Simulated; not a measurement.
# SO+ (doublet): energies up the ladder

The task, for SO+ (doublet): energies up the ladder. Charge +1. Spin multiplicity 2.

Program: an electronic-structure code. Level of theory: the levels named in each step. These are calculated values, not measurements.

## (1) The starting structure

Bond lengths: O1–S2 1.467 Å.

Coordinates:

```xyz
2

O     0.0000    0.0000    0.0000
S     0.0000    0.0000    1.4672
```

## (2) A rough first relaxation, PBE-D4/def2-SVP

input.yaml

```yaml
crystal:
  periodic: [false, false, false]
  atoms:
    - { symbol: O, position_ang: [0.0, 0.0, 0.0] }
    - { symbol: S, position_ang: [0.0, 0.0, 1.46725] }
magnetization:
  spin_polarized: true
  initial_magnetization: 1
total_charge: 1
basis:
  gaussian: { orbitals: def2-SVP }
hamiltonian:
  xc: pbe
  dispersion: d4
relax:
  f_tol: 0.03
  max_steps: 200
```

On the command line:

```console
$ dft run input.yaml --threads 2 --pin off --max-ram 5120MiB --backend cpu --events-out ev --progress --plain --runs-dir out
```

The program printed:

```text
Warning: RAYON_NUM_THREADS=2 ignored (pool sized by the plan → 2); use --threads N
The last accepted step is kept in <dir> (removed where the run ends without a failure and the disk answers)
Engine: dft, x86_64-unknown-linux-gnu
Functional definition: PBE
  parameter kappa = 0.804
  parameter beta = 0.06672455060314922
  exchange = pbe_x(kappa = kappa, mu = beta*pi^2/3)
  correlation = pbe_c(beta = beta)
348 factors; their error is unknown
mean field evaluation 1: about -12835.1654 eV, gradient 7.5e1 eV
mean field evaluation 2: about -12671.1230 eV, gradient 1.6e2 eV
mean field evaluation 4: about -12857.2058 eV, gradient 1.8e1 eV
mean field evaluation 8: about -12858.7457 eV, gradient 1.1e-1 eV
mean field evaluation 16: about -12858.7220 eV, gradient 2.3e-5 eV
mean field -12858.72203669 eV, -472.5493188935 hartree, gradient 2.3e-5 eV, S^2 0.751497; 1 other end points of the search recorded, 0 dependent functions left out
the calculation of the forces begins
reference -12858.72205073 eV, -472.5493194094 hartree; 12, 11 occupied and 20, 21 virtual orbitals, 348 factors
relax step   1: F+E_penalty+E_count = -12858.73618746 eV  Δ(F+E_penalty+E_count) = +0.000e0 eV  max|allowed force component| = 4.638e-1 eV/Å  Δτ_max = 0.0000 Å  (44 SCF iters, accepted)
these checks for a lower state are left out or cut short: starts, cluster_reference, orbital_swaps, neighbouring_geometries, increment
348 factors; their error is unknown
mean field -12858.72329993 eV, -472.5493653169 hartree, gradient 1.7e-5 eV, S^2 0.751498; 0 other end points of the search recorded, 0 dependent functions left out
the calculation of the forces begins
reference -12858.72331396 eV, -472.5493658324 hartree; 12, 11 occupied and 20, 21 virtual orbitals, 348 factors
relax step   2: F+E_penalty+E_count = -12858.73745366 eV  Δ(F+E_penalty+E_count) = -1.266e-3 eV  max|allowed force component| = 2.415e-1 eV/Å  Δτ_max = 0.0018 Å  (28 SCF iters, accepted)
these checks for a lower state are left out or cut short: starts, cluster_reference, orbital_swaps, neighbouring_geometries, increment
348 factors; their error is unknown
mean field evaluation 32: about -12858.7449 eV, gradient 2.4e-1 eV
mean field -12858.72375798 eV, -472.5493821497 hartree, gradient 1.6e-5 eV, S^2 0.751499; 0 other end points of the search recorded, 0 dependent functions left out
the calculation of the forces begins
reference -12858.72377200 eV, -472.5493826649 hartree; 12, 11 occupied and 20, 21 virtual orbitals, 348 factors
relax step   3: F+E_penalty+E_count = -12858.73791491 eV  Δ(F+E_penalty+E_count) = -4.612e-4 eV  max|allowed force component| = 4.385e-3 eV/Å  Δτ_max = 0.0019 Å  (28 SCF iters, accepted)
348 factors; their error is unknown
mean field evaluation 64: about -12858.7238 eV, gradient 1.6e-5 eV
mean field -12858.72375798 eV, -472.5493821497 hartree, gradient 1.6e-5 eV, S^2 0.751499; 2 other end points of the search recorded, 0 dependent functions left out
the calculation of the forces begins
reference -12858.72377200 eV, -472.5493826649 hartree; 12, 11 occupied and 20, 21 virtual orbitals, 348 factors
Total energy: -12858.73792893 eV, -472.5499029224 hartree
Atom 0 at    -0.000000     0.000000     0.003730 Å, force    -0.000000    -0.000000    -0.004385 eV/Å
Atom 1 at     0.000000    -0.000000     1.463520 Å, force     0.000000     0.000000     0.004385 eV/Å
Dipole moment:    -0.000000    -0.000000     0.459525 e Å
```

Run time: 1.1 s. Hardware: 2 threads of Intel Xeon Platinum 8488C (Sapphire Rapids), shared host; peak memory 0.11 GiB.

Relaxation path:

| step | energy from step 1 (eV) | largest force component (eV/Å) |
| --- | --- | --- |
| 1 | 0.0000 | 0.4638 |
| 2 | -0.0013 | 0.2415 |
| 3 | -0.0017 | 0.0044 |

Step 1 is the start.

Before: Bond lengths: O1–S2 1.467 Å.

After: Bond lengths: O1–S2 1.460 Å.

## (3) Relaxation, PBE0-D4/def2-TZVPP

input.yaml

```yaml
crystal:
  periodic: [false, false, false]
  atoms:
    - { symbol: O, position_ang: [0.0, 0.0, 0.00372997] }
    - { symbol: S, position_ang: [0.0, 0.0, 1.46352003] }
magnetization:
  spin_polarized: true
  initial_magnetization: 1
total_charge: 1
basis:
  gaussian: { orbitals: def2-TZVPP }
hamiltonian:
  xc: pbe0
  dispersion: d4
relax:
  f_tol: 0.002
  max_steps: 150
```

On the command line:

```console
$ dft run input.yaml --threads 2 --pin off --max-ram 5120MiB --backend cpu --events-out ev --progress --plain --runs-dir out
```

The program printed:

```text
Warning: RAYON_NUM_THREADS=2 ignored (pool sized by the plan → 2); use --threads N
[... 2 set-up lines as earlier in the session ...]
Functional definition: PBE0
  parameter a = 0.25
[... 2 set-up lines as earlier in the session ...]
  exchange = (1 - a)*pbe_x(kappa = kappa, mu = beta*pi^2/3) + a*exact_x
[... 1 set-up line as earlier in the session ...]
466 factors; their error is unknown
mean field evaluation 1: about -12847.2742 eV, gradient 7.1e1 eV
mean field evaluation 2: about -12731.7613 eV, gradient 1.6e2 eV
mean field evaluation 4: about -12865.4417 eV, gradient 7.3e0 eV
mean field evaluation 8: about -12865.6578 eV, gradient 1.2e-1 eV
mean field evaluation 16: about -12865.6579 eV, gradient 1.2e-3 eV
mean field -12865.65791626 eV, -472.8042077665 hartree, gradient 2.8e-5 eV, S^2 0.755502; 2 other end points of the search recorded, 0 dependent functions left out
the calculation of the forces begins
reference -12865.65793187 eV, -472.8042083399 hartree; 12, 11 occupied and 61, 62 virtual orbitals, 466 factors
relax step   1: F+E_penalty+E_count = -12865.66947359 eV  Δ(F+E_penalty+E_count) = +0.000e0 eV  max|allowed force component| = 3.078e0 eV/Å  Δτ_max = 0.0000 Å  (56 SCF iters, accepted)
these checks for a lower state are left out or cut short: starts, cluster_reference, orbital_swaps, neighbouring_geometries, increment
466 factors; their error is unknown
mean field evaluation 32: about -12865.7127 eV, gradient 5.0e-4 eV
mean field -12865.71270516 eV, -472.8062212212 hartree, gradient 2.2e-5 eV, S^2 0.755435; 0 other end points of the search recorded, 0 dependent functions left out
the calculation of the forces begins
reference -12865.71272076 eV, -472.8062217947 hartree; 12, 11 occupied and 61, 62 virtual orbitals, 466 factors
relax step   2: F+E_penalty+E_count = -12865.72427750 eV  Δ(F+E_penalty+E_count) = -5.480e-2 eV  max|allowed force component| = 1.593e0 eV/Å  Δτ_max = 0.0116 Å  (38 SCF iters, accepted)
these checks for a lower state are left out or cut short: starts, cluster_reference, orbital_swaps, neighbouring_geometries, increment
466 factors; their error is unknown
mean field -12865.73011088 eV, -472.8068608697 hartree, gradient 2.0e-5 eV, S^2 0.755366; 0 other end points of the search recorded, 0 dependent functions left out
the calculation of the forces begins
reference -12865.73012649 eV, -472.8068614433 hartree; 12, 11 occupied and 61, 62 virtual orbitals, 466 factors
relax step   3: F+E_penalty+E_count = -12865.74169897 eV  Δ(F+E_penalty+E_count) = -1.742e-2 eV  max|allowed force component| = 1.923e-1 eV/Å  Δτ_max = 0.0121 Å  (37 SCF iters, accepted)
these checks for a lower state are left out or cut short: starts, cluster_reference, orbital_swaps, neighbouring_geometries, increment
466 factors; their error is unknown
mean field -12865.73026568 eV, -472.8068665584 hartree, gradient 2.7e-5 eV, S^2 0.755377; 0 other end points of the search recorded, 0 dependent functions left out
the calculation of the forces begins
reference -12865.73028129 eV, -472.8068671320 hartree; 12, 11 occupied and 61, 62 virtual orbitals, 466 factors
relax step   4: F+E_penalty+E_count = -12865.74185123 eV  Δ(F+E_penalty+E_count) = -1.523e-4 eV  max|allowed force component| = 1.124e-1 eV/Å  Δτ_max = 0.0019 Å  (38 SCF iters, accepted)
these checks for a lower state are left out or cut short: starts, cluster_reference, orbital_swaps, neighbouring_geometries, increment
466 factors; their error is unknown
mean field -12865.73034569 eV, -472.8068694988 hartree, gradient 1.6e-5 eV, S^2 0.755373; 0 other end points of the search recorded, 0 dependent functions left out
the calculation of the forces begins
reference -12865.73036130 eV, -472.8068700724 hartree; 12, 11 occupied and 61, 62 virtual orbitals, 466 factors
relax step   5: F+E_penalty+E_count = -12865.74193218 eV  Δ(F+E_penalty+E_count) = -8.095e-5 eV  max|allowed force component| = 2.459e-4 eV/Å  Δτ_max = 0.0007 Å  (31 SCF iters, accepted)
466 factors; their error is unknown
mean field evaluation 64: about -12865.5896 eV, gradient 5.9e0 eV
mean field -12865.73034569 eV, -472.8068694988 hartree, gradient 1.6e-5 eV, S^2 0.755373; 1 other end points of the search recorded, 0 dependent functions left out
the calculation of the forces begins
reference -12865.73036130 eV, -472.8068700724 hartree; 12, 11 occupied and 61, 62 virtual orbitals, 466 factors
Total energy: -12865.74194779 eV, -472.8072958683 hartree
Atom 0 at    -0.000000    -0.000000     0.026210 Å, force     0.000000    -0.000000     0.000246 eV/Å
Atom 1 at     0.000000     0.000000     1.441040 Å, force    -0.000000     0.000000    -0.000246 eV/Å
Dipole moment:    -0.000000    -0.000000     0.475191 e Å
```

Run time: 3.1 s. Hardware: 2 threads of Intel Xeon Platinum 8488C (Sapphire Rapids), shared host; peak memory 0.14 GiB.

The steps of the relaxation:

```
step  energy from step 1 (eV)  largest force component (eV/Å)
   1                   0.0000                          3.0781
   2                  -0.0548                          1.5928
   3                  -0.0722                          0.1923
   4                  -0.0724                          0.1124
   5                  -0.0725                          0.0002
```

Step 1 is the start.

Before: Bond lengths: O1–S2 1.460 Å.

After: Bond lengths: O1–S2 1.415 Å.

## (4) Frequencies, PBE0-D4/def2-TZVPP

input.yaml

```yaml
crystal:
  periodic: [false, false, false]
  atoms:
    - { symbol: O, position_ang: [0.0, 0.0, 0.02621011] }
    - { symbol: S, position_ang: [0.0, 0.0, 1.44103989] }
magnetization:
  spin_polarized: true
  initial_magnetization: 1
total_charge: 1
basis:
  gaussian: { orbitals: def2-TZVPP }
hamiltonian:
  xc: pbe0
  dispersion: d4
phonons: {}
```

On the command line:

```console
$ dft run input.yaml --threads 2 --pin off --max-ram 5120MiB --backend cpu --events-out ev --progress --plain --runs-dir out
```

The program printed:

```text
Warning: RAYON_NUM_THREADS=2 ignored (pool sized by the plan → 2); use --threads N
[... 7 set-up lines as earlier in the session ...]
466 factors; their error is unknown
mean field evaluation 1: about -12848.4750 eV, gradient 7.0e1 eV
mean field evaluation 2: about -12745.6524 eV, gradient 1.5e2 eV
mean field evaluation 4: about -12865.5896 eV, gradient 5.9e0 eV
mean field evaluation 8: about -12865.7303 eV, gradient 1.1e-1 eV
mean field evaluation 16: about -12865.7303 eV, gradient 5.7e-5 eV
mean field -12865.73034569 eV, -472.8068694988 hartree, gradient 5.8e-5 eV, S^2 0.755373; 0 other end points of the search recorded, 0 dependent functions left out
the calculation of the forces begins
reference -12865.73036130 eV, -472.8068700724 hartree; 12, 11 occupied and 61, 62 virtual orbitals, 466 factors
these checks for a lower state are left out or cut short: stability, starts, cluster_reference, orbital_swaps, neighbouring_geometries, increment
466 factors; their error is unknown
mean field -12865.73034569 eV, -472.8068694988 hartree, gradient 2.4e-6 eV, S^2 0.755373; 0 other end points of the search recorded, 0 dependent functions left out
the calculation of the forces begins
reference -12865.73036130 eV, -472.8068700725 hartree; 12, 11 occupied and 61, 62 virtual orbitals, 466 factors
these checks for a lower state are left out or cut short: stability, starts, cluster_reference, orbital_swaps, neighbouring_geometries, increment
466 factors; their error is unknown
mean field evaluation 32: about -12865.7303 eV, gradient 4.7e-4 eV
mean field -12865.73034569 eV, -472.8068694988 hartree, gradient 2.4e-6 eV, S^2 0.755373; 0 other end points of the search recorded, 0 dependent functions left out
the calculation of the forces begins
reference -12865.73036130 eV, -472.8068700725 hartree; 12, 11 occupied and 61, 62 virtual orbitals, 466 factors
these checks for a lower state are left out or cut short: stability, starts, cluster_reference, orbital_swaps, neighbouring_geometries, increment
466 factors; their error is unknown
mean field -12865.73034569 eV, -472.8068694988 hartree, gradient 2.3e-6 eV, S^2 0.755373; 0 other end points of the search recorded, 0 dependent functions left out
the calculation of the forces begins
reference -12865.73036130 eV, -472.8068700725 hartree; 12, 11 occupied and 61, 62 virtual orbitals, 466 factors
these checks for a lower state are left out or cut short: stability, starts, cluster_reference, orbital_swaps, neighbouring_geometries, increment
466 factors; their error is unknown
mean field -12865.73034569 eV, -472.8068694988 hartree, gradient 2.3e-6 eV, S^2 0.755373; 0 other end points of the search recorded, 0 dependent functions left out
the calculation of the forces begins
reference -12865.73036130 eV, -472.8068700725 hartree; 12, 11 occupied and 61, 62 virtual orbitals, 466 factors
these checks for a lower state are left out or cut short: stability, starts, cluster_reference, orbital_swaps, neighbouring_geometries, increment
466 factors; their error is unknown
mean field -12865.73009799 eV, -472.8068603960 hartree, gradient 3.0e-6 eV, S^2 0.755366; 0 other end points of the search recorded, 0 dependent functions left out
the calculation of the forces begins
reference -12865.73011360 eV, -472.8068609696 hartree; 12, 11 occupied and 61, 62 virtual orbitals, 466 factors
these checks for a lower state are left out or cut short: stability, starts, cluster_reference, orbital_swaps, neighbouring_geometries, increment
466 factors; their error is unknown
mean field evaluation 64: about -12865.7301 eV, gradient 4.8e-4 eV
mean field -12865.73010257 eV, -472.8068605644 hartree, gradient 2.4e-6 eV, S^2 0.755380; 0 other end points of the search recorded, 0 dependent functions left out
the calculation of the forces begins
reference -12865.73011818 eV, -472.8068611381 hartree; 12, 11 occupied and 61, 62 virtual orbitals, 466 factors
these checks for a lower state are left out or cut short: stability, starts, cluster_reference, orbital_swaps, neighbouring_geometries, increment
466 factors; their error is unknown
mean field -12865.73034569 eV, -472.8068694988 hartree, gradient 2.4e-6 eV, S^2 0.755373; 0 other end points of the search recorded, 0 dependent functions left out
the calculation of the forces begins
reference -12865.73036130 eV, -472.8068700725 hartree; 12, 11 occupied and 61, 62 virtual orbitals, 466 factors
these checks for a lower state are left out or cut short: stability, starts, cluster_reference, orbital_swaps, neighbouring_geometries, increment
466 factors; their error is unknown
mean field -12865.73034569 eV, -472.8068694988 hartree, gradient 2.4e-6 eV, S^2 0.755373; 0 other end points of the search recorded, 0 dependent functions left out
the calculation of the forces begins
reference -12865.73036130 eV, -472.8068700725 hartree; 12, 11 occupied and 61, 62 virtual orbitals, 466 factors
these checks for a lower state are left out or cut short: stability, starts, cluster_reference, orbital_swaps, neighbouring_geometries, increment
466 factors; their error is unknown
mean field -12865.73034569 eV, -472.8068694988 hartree, gradient 2.3e-6 eV, S^2 0.755373; 0 other end points of the search recorded, 0 dependent functions left out
the calculation of the forces begins
reference -12865.73036130 eV, -472.8068700725 hartree; 12, 11 occupied and 61, 62 virtual orbitals, 466 factors
these checks for a lower state are left out or cut short: stability, starts, cluster_reference, orbital_swaps, neighbouring_geometries, increment
466 factors; their error is unknown
mean field evaluation 96: about -12865.7303 eV, gradient 4.7e-4 eV
mean field -12865.73034569 eV, -472.8068694988 hartree, gradient 2.3e-6 eV, S^2 0.755373; 0 other end points of the search recorded, 0 dependent functions left out
the calculation of the forces begins
reference -12865.73036130 eV, -472.8068700725 hartree; 12, 11 occupied and 61, 62 virtual orbitals, 466 factors
these checks for a lower state are left out or cut short: stability, starts, cluster_reference, orbital_swaps, neighbouring_geometries, increment
466 factors; their error is unknown
mean field -12865.73010257 eV, -472.8068605644 hartree, gradient 2.4e-6 eV, S^2 0.755380; 0 other end points of the search recorded, 0 dependent functions left out
the calculation of the forces begins
reference -12865.73011818 eV, -472.8068611381 hartree; 12, 11 occupied and 61, 62 virtual orbitals, 466 factors
these checks for a lower state are left out or cut short: stability, starts, cluster_reference, orbital_swaps, neighbouring_geometries, increment
466 factors; their error is unknown
mean field -12865.73009799 eV, -472.8068603960 hartree, gradient 3.0e-6 eV, S^2 0.755366; 0 other end points of the search recorded, 0 dependent functions left out
the calculation of the forces begins
reference -12865.73011360 eV, -472.8068609696 hartree; 12, 11 occupied and 61, 62 virtual orbitals, 466 factors
Total energy: -12865.74194779 eV, -472.8072958683 hartree
Atom 0 at     0.000000     0.000000     0.026210 Å, force     0.000000    -0.000000     0.000235 eV/Å
Atom 1 at     0.000000     0.000000     1.441040 Å, force    -0.000000     0.000000    -0.000235 eV/Å
Dipole moment:     0.000000    -0.000000     0.475190 e Å
Vibrations: 1414.53 cm⁻¹, zero-point energy 0.087690 eV
```

Wall time 4.9 s (2 threads of Intel Xeon Platinum 8488C (Sapphire Rapids), shared host); peak memory 0.14 GiB.

Harmonic frequencies (cm⁻¹; negative: imaginary): 1415.

## (5) Single point, PBE-D4/def2-TZVPP

input.yaml, as its differences from that of step 4:

```diff
@@ -12,4 +12,3 @@
 hamiltonian:
-  xc: pbe0
+  xc: pbe
   dispersion: d4
-phonons: {}
```

On the command line:

```console
$ dft run input.yaml --threads 2 --pin off --max-ram 5120MiB --backend cpu --events-out ev --progress --plain --runs-dir out
```

The program printed:

```text
Warning: RAYON_NUM_THREADS=2 ignored (pool sized by the plan → 2); use --threads N
[... 6 set-up lines as earlier in the session ...]
435 factors; their error is unknown
mean field evaluation 1: about -12842.1400 eV, gradient 8.1e1 eV
mean field evaluation 2: about -12667.8440 eV, gradient 1.7e2 eV
mean field evaluation 4: about -12863.8696 eV, gradient 1.9e1 eV
mean field evaluation 8: about -12865.2978 eV, gradient 1.3e-1 eV
mean field evaluation 16: about -12865.2940 eV, gradient 3.8e-5 eV
mean field -12865.29397137 eV, -472.7908330382 hartree, gradient 3.9e-5 eV, S^2 0.752634; 1 other end points of the search recorded, 0 dependent functions left out
reference -12865.29399233 eV, -472.7908338087 hartree; 12, 11 occupied and 61, 62 virtual orbitals, 435 factors
Total energy: -12865.30818670 eV, -472.7913554421 hartree
```

Run time: 0.55 s. Hardware: 2 threads of Intel Xeon Platinum 8488C (Sapphire Rapids), shared host; peak memory 0.12 GiB.

## (6) Single point, r2SCAN-D4/def2-TZVPP

input.yaml, as its differences from that of step 5:

```diff
@@ -12,3 +12,3 @@
 hamiltonian:
-  xc: pbe
+  xc: r2scan
   dispersion: d4
```

On the command line:

```console
$ dft run input.yaml --threads 2 --pin off --max-ram 5120MiB --backend cpu --events-out ev --progress --plain --runs-dir out
```

The program printed:

```text
Warning: RAYON_NUM_THREADS=2 ignored (pool sized by the plan → 2); use --threads N
[... 1 set-up line as earlier in the session ...]
Functional definition: r2SCAN
  parameter k0 = 0.174
  parameter k1 = 0.065
  parameter a1 = 4.9479
  exchange = r2scan_x(k0 = k0, k1 = k1, a1 = a1)
  correlation = r2scan_c
435 factors; their error is unknown
mean field evaluation 1: about -12849.7266 eV, gradient 7.6e1 eV
mean field evaluation 2: about -12701.0602 eV, gradient 1.7e2 eV
mean field evaluation 4: about -12869.4749 eV, gradient 1.1e1 eV
mean field evaluation 8: about -12870.0083 eV, gradient 1.2e-1 eV
mean field evaluation 16: about -12870.0084 eV, gradient 1.4e-4 eV
mean field -12870.00839346 eV, -472.9640848545 hartree, gradient 2.7e-5 eV, S^2 0.755821; 3 other end points of the search recorded, 0 dependent functions left out
reference -12870.00840019 eV, -472.9640851021 hartree; 12, 11 occupied and 61, 62 virtual orbitals, 435 factors
Total energy: -12870.01137513 eV, -472.9641944291 hartree
```

Run time: 1.1 s. Hardware: 2 threads of Intel Xeon Platinum 8488C (Sapphire Rapids), shared host; peak memory 0.14 GiB.

## (7) Single point, B3LYP-D4/def2-TZVPP

input.yaml, as its differences from that of step 6:

```diff
@@ -12,3 +12,3 @@
 hamiltonian:
-  xc: r2scan
+  xc: { name: B3LYP }
   dispersion: d4
```

On the command line:

```console
$ dft run input.yaml --threads 2 --pin off --max-ram 5120MiB --backend cpu --events-out ev --progress --plain --runs-dir out
```

The program printed:

```text
Warning: RAYON_NUM_THREADS=2 ignored (pool sized by the plan → 2); use --threads N
[... 1 set-up line as earlier in the session ...]
Functional definition: B3LYP
  parameter a0 = 0.2
  parameter ax = 0.72
  parameter ac = 0.81
  exchange = (1 - a0 - ax)*slater_x + ax*b88_x + a0*exact_x
  correlation = (1 - ac)*vwn_rpa_c + ac*lyp_c
447 factors; their error is unknown
mean field evaluation 1: about -12852.7498 eV, gradient 7.5e1 eV
mean field evaluation 2: about -12729.1328 eV, gradient 1.6e2 eV
mean field evaluation 4: about -12871.9018 eV, gradient 8.0e0 eV
mean field evaluation 8: about -12872.1410 eV, gradient 2.7e-2 eV
mean field evaluation 16: about -12872.1541 eV, gradient 3.9e-5 eV
mean field -12872.15405242 eV, -473.0429363670 hartree, gradient 4.0e-5 eV, S^2 0.754381; 0 other end points of the search recorded, 0 dependent functions left out
reference -12872.15419862 eV, -473.0429417397 hartree; 12, 11 occupied and 61, 62 virtual orbitals, 447 factors
Total energy: -12872.17762976 eV, -473.0438028182 hartree
```

Wall time 0.49 s (2 threads of Intel Xeon Platinum 8488C (Sapphire Rapids), shared host); peak memory 0.13 GiB.

(Part 1 of 2 ends here.)
